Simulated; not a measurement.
Pulling on the Al1–H2 bond in AlH (multiplicity 1 held). Energies count from the point at 1.662 Å.


Restricted levels (R-, RO-) in cc, def2 and unpolarised 6-31G sets keep to the state of the molecule at rest. U- levels take the lowest unrestricted solution at each point, which mixes spins at long bonds. Curves can end on different states.

Frozen-core correlation.

Programs: an electronic-structure code with Gaussian orbitals. Values without a source in brackets are computed.

Question: Give the energy at R = 6.648 Å at the level R-B3LYP/cc-pV(T+d)Z.

Answer: 99.0 kcal/mol

Question: What energy at R = 6.648 Å does U-B3LYP/cc-pV(T+d)Z give?

Answer: 72.9 kcal/mol

Question: Give the energy at R = 6.648 Å at the level U-CCSD(T)/cc-pV(T+d)Z.

Answer: 72.2 kcal/mol

Doubts at one or more of the structures used: a restricted determinant that unrestricted orbitals would lower (R-B3LYP/cc-pV(T+d)Z); a spin-contaminated determinant (U-B3LYP/cc-pV(T+d)Z, U-CCSD(T)/cc-pV(T+d)Z); T1 above 0.05 (U-CCSD(T)/cc-pV(T+d)Z).
